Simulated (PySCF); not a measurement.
Input of a run (PBE0-D3(BJ)/def2-SVP geometry optimisation, gas phase (PySCF 2.14.0)), started from GFN2-xTB:
```
{"job": {"xc": "PBE0", "basis": "def2-SVP", "d3": "d3bj", "grid": 1, "kind": "geom"}, "charge": 1, "multiplicity": 1}
C      2.120616     0.382229     0.529780
C      0.871957     0.769599     0.300201
P     -0.289928    -0.164611    -0.689802
C     -1.813541    -0.532657     0.198820
H      2.530786    -0.532602     0.130961
H      2.784747     0.978802     1.134479
H      0.475229     1.692794     0.709581
H     -0.603748     0.547219    -1.826729
H      0.306205    -1.325149    -1.124353
H     -1.595904    -1.171702     1.056777
H     -2.521200    -1.040658    -0.458143
H     -2.264021     0.396050     0.556529
```

Output (energies in Eh, forces in Eh/bohr):
```
step   0  E = -459.73814880  max force = 0.023840
step   1  E = -459.74011601  max force = 0.003824
step   2  E = -459.74015867  max force = 0.000689
step   3  E = -459.74016476  max force = 0.000981
step   4  E = -459.74017333  max force = 0.000199
optimisation converged
```

Question: Summarise the run.

Answer: The energy falls by 5.3 kJ/mol over 5 energy and gradient evaluations, the largest force component goes from 0.0238 to 2.0e-04 Eh/bohr, and the atoms move by 0.041 Å rms after alignment. Among the bonds, P3–H8 and P3–H9 change most and about equally (+0.034 to +0.035 Å). Bonds longer at the end by more than 0.005 Å: 9 of 11; shorter: 2. The energy never rose by more than 1e-6 Eh on the way. The first step brought 97 % of the lowering.

Question: What are the final bond lengths?

Answer: C1=C2 1.337 Å, C2–P3 1.779 Å, P3–C4 1.796 Å, C1–H5 1.095 Å, C1–H6 1.094 Å, C2–H7 1.096 Å, P3–H8 1.412 Å, P3–H9 1.410 Å, C4–H10 1.100 Å, C4–H11 1.100 Å, C4–H12 1.100 Å. Numbering counts from 1 in the input's order; the species is `[PH2+](C=C)C`.

The run used 100 basis functions and 31 SCF cycles in all.

No PBE0-D3(BJ)/def2-SVP frequencies stand behind this structure, so it isn't proved a minimum.

Conformer computed: `[CH2:1]=[CH:2][PH2+:3][CH3:4]`: C1–C2–P3–C4 122°.

One conformer stands for the species.

Run time: the PBE0-D3(BJ)/def2-SVP geometry optimisation behind this (12 atoms in its input) took 12 s of wall time on one thread of Arm Neoverse V1, with a peak memory of 0.53 GiB. The host was shared, so the time is rough.
